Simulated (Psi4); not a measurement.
# C2H5N (SMILES CC[N]): UB3LYP/def2-TZVP (sweep point 7)

Aim: the vertical ionisation energy of C2H5N at UB3LYP/def2-TZVP (sweep point 7), from 2 runs. 

Program for the calculation: Psi4 1.11.

4 further runs of the same task are left out: 4 set aside as unsound or not needed.

### 1 The system as given

The species is C2H5N (8 atoms), meant as a triplet with charge 0. SMILES: `CC[N]`. The shape is that of a GFN2-xTB optimisation.

Bond lengths: C1–C2 1.550 Å, C2–N3 1.348 Å, C1–H4 1.086 Å, C1–H5 1.086 Å, C1–H6 1.086 Å, C2–H7 1.109 Å, C2–H8 1.109 Å. Some angles: C1–C2–N3 114.3°, C1–C2–H7 108.0°, C1–C2–H8 108.0°, N3–C2–H7 109.8°, N3–C2–H8 109.8°, C2–C1–H4 109.5°, C2–C1–H5 109.5°, C2–C1–H6 109.5°, H7–C2–H8 106.5°, H4–C1–H5 109.7°.

### 2 The energy at UB3LYP/def2-TZVP (sweep point 7)

input.in reads:

```
memory 1600 MB

molecule system {
  0 3
  C     -0.439950     0.588940    -0.300370
  C      0.398270    -0.575080     0.287330
  N      1.708190    -0.294140     0.439970
  H     -1.478720     0.282110    -0.385220
  H     -0.055790     0.854060    -1.281370
  H     -0.366560     1.454920     0.351490
  H      0.277100    -1.454920    -0.377620
  H     -0.042530    -0.855890     1.265800
  units angstrom
  symmetry c1
}

set {
  reference            uks
  puream               true
  scf_type             pk
  dft_radial_points    99
  dft_spherical_points 590
  d_convergence        1e-10
  e_convergence        1e-10
  maxiter              150
}

E, wfn = energy('b3lyp/def2-TZVP', return_wfn=True)
```

Run with:

```sh
$ psi4 input.in input.out -n 1
```

input.out:

```text
[...]
  Running in c1 symmetry.
[...]
  Nuclear repulsion =   69.599841765202882
[...]
  Multiplicity = 3
[...]
  Nalpha       = 13
  Nbeta        = 11
[...]
    Number of basis functions: 123
[...]
   @UKS iter   1:  -133.59968665126058   -3.45498e-01   6.47111e-03 ADIIS/DIIS
[...]
   @UKS iter  17:  -133.91766317023621    2.84217e-14   5.26963e-11 DIIS
[...]
   @S^2 Observed:                2.008242662E+00
[...]
    Orbital Energies [Eh]
    ---------------------
    Alpha Occupied:
       1A    -14.352201     2A    -10.208329     3A    -10.183265
       4A     -0.912481     5A     -0.733861     6A     -0.597455
       7A     -0.492807     8A     -0.452283     9A     -0.411662
      10A     -0.393607    11A     -0.367797    12A     -0.270143
      13A     -0.269248
    Alpha Virtual:
      14A      0.035721    15A      0.071366    16A      0.087215
      17A      0.099902    18A      0.122228    19A      0.139518
      20A      0.152780    21A      0.186193    22A      0.217479
      23A      0.256427    24A      0.274560    25A      0.315272
[...]
  @UKS Final Energy:  -133.91766317023621
   => Energetics <=
    Nuclear Repulsion Energy =             69.5998417652028820
    One-Electron Energy =                -317.1341953287701472
    Two-Electron Energy =                 129.4731853746345109
    DFT Exchange-Correlation Energy =     -15.8564949813034382
    Empirical Dispersion Energy =           0.0000000000000000
    VV10 Nonlocal Energy =                  0.0000000000000000
    Total Energy =                       -133.9176631702361817
[...]
 Multipole Moments:
 ------------------------------------------------------------------------------------
     Multipole            Electronic (a.u.)      Nuclear  (a.u.)        Total (a.u.)
 ------------------------------------------------------------------------------------
 L = 1.  Multiply by 2.5417464519 to convert [e a0] to [Debye]
 Dipole X            :          3.0257811           -3.9333225           -0.9075413
 Dipole Y            :         -0.7805586            0.6630358           -0.1175228
 Dipole Z            :          0.8742575           -1.0081624           -0.1339049
 Magnitude           :                                                    0.9248640
[...]
```

Wall time 56 s (1 thread of Intel Xeon Platinum 8488C (Sapphire Rapids), shared host); peak memory 0.79 GiB.

### 3 The doublet cation

calc.inp reads:

```
memory 1600 MB

molecule molecule1 {
  1 2
  C     -0.439950     0.588940    -0.300370
  C      0.398270    -0.575080     0.287330
  N      1.708190    -0.294140     0.439970
  H     -1.478720     0.282110    -0.385220
  H     -0.055790     0.854060    -1.281370
  H     -0.366560     1.454920     0.351490
  H      0.277100    -1.454920    -0.377620
  H     -0.042530    -0.855890     1.265800
  symmetry c1
}

set basis def2-TZVP
set reference uks
set puream true
set scf_type pk
set dft_radial_points 99
set dft_spherical_points 590
set d_convergence 1e-10
set e_convergence 1e-10
set maxiter 150

energy("b3lyp")
print_variables()
```

Run with:

```sh
$ psi4 -n 1 calc.inp calc.out
```

calc.out:

```text
[...]
  Running in c1 symmetry.
[...]
  Nuclear repulsion =   69.599841765202882
[...]
  Multiplicity = 2
[...]
  Nalpha       = 12
  Nbeta        = 11
[...]
    Number of basis functions: 123
[...]
   @UKS iter   1:  -133.27337746413116   -1.91891e-02   6.13219e-03 DIIS/ADIIS
[...]
   @UKS iter  27:  -133.53810423210231    1.70530e-13   3.58169e-11 DIIS
[...]
   @S^2 Observed:                7.609351608E-01
[...]
    Orbital Energies [Eh]
    ---------------------
    Alpha Occupied:
       1A    -14.756561     2A    -10.509966     3A    -10.412990
       4A     -1.231773     5A     -0.989399     6A     -0.872555
       7A     -0.768738     8A     -0.733433     9A     -0.695674
      10A     -0.626811    11A     -0.622177    12A     -0.577273
    Alpha Virtual:
      13A     -0.485222    14A     -0.171402    15A     -0.125981
      16A     -0.117047    17A     -0.102253    18A     -0.074403
      19A     -0.067120    20A     -0.060894    21A     -0.014316
      22A      0.020083    23A      0.041459    24A      0.044452
      25A      0.086695    26A      0.092967    27A      0.143878
[...]
  @UKS Final Energy:  -133.53810423210231
   => Energetics <=
    Nuclear Repulsion Energy =             69.5998417652028820
    One-Electron Energy =                -310.2422381625810885
    Two-Electron Energy =                 122.6382713447983974
    DFT Exchange-Correlation Energy =     -15.5339791795224968
    Empirical Dispersion Energy =           0.0000000000000000
    VV10 Nonlocal Energy =                  0.0000000000000000
    Total Energy =                       -133.5381042321023131
[...]
 Multipole Moments:
 ------------------------------------------------------------------------------------
     Multipole            Electronic (a.u.)      Nuclear  (a.u.)        Total (a.u.)
 ------------------------------------------------------------------------------------
 L = 1.  Multiply by 2.5417464519 to convert [e a0] to [Debye]
 Dipole X            :          3.4456231           -3.9333225           -0.4876993
 Dipole Y            :         -1.2618841            0.6630358           -0.5988483
 Dipole Z            :          1.1313117           -1.0081624            0.1231493
 Magnitude           :                                                    0.7820714
[...]
```

Wall time 85 s (1 thread of Intel Xeon Platinum 8488C (Sapphire Rapids), shared host); peak memory 0.79 GiB.

### 4 Summary of results

At UB3LYP/def2-TZVP (sweep point 7):

```
                                          quantity          value
                       triplet C2H5N: total energy  -133.91766 Eh
                      triplet C2H5N: dipole moment         2.35 D
 triplet C2H5N: HOMO energy (highest over α and β)       -7.33 eV
  triplet C2H5N: LUMO energy (lowest over α and β)       -2.34 eV
                               triplet C2H5N: ⟨S²⟩          2.008
                      doublet cation: total energy  -133.53810 Eh
doublet cation: HOMO energy (highest over α and β)      -15.71 eV
 doublet cation: LUMO energy (lowest over α and β)      -13.20 eV
                              doublet cation: ⟨S²⟩          0.761
vertical ionisation energy (to the doublet cation)      10.328 eV
```

Removing an electron at fixed nuclei costs 10.33 eV (238 kcal/mol).
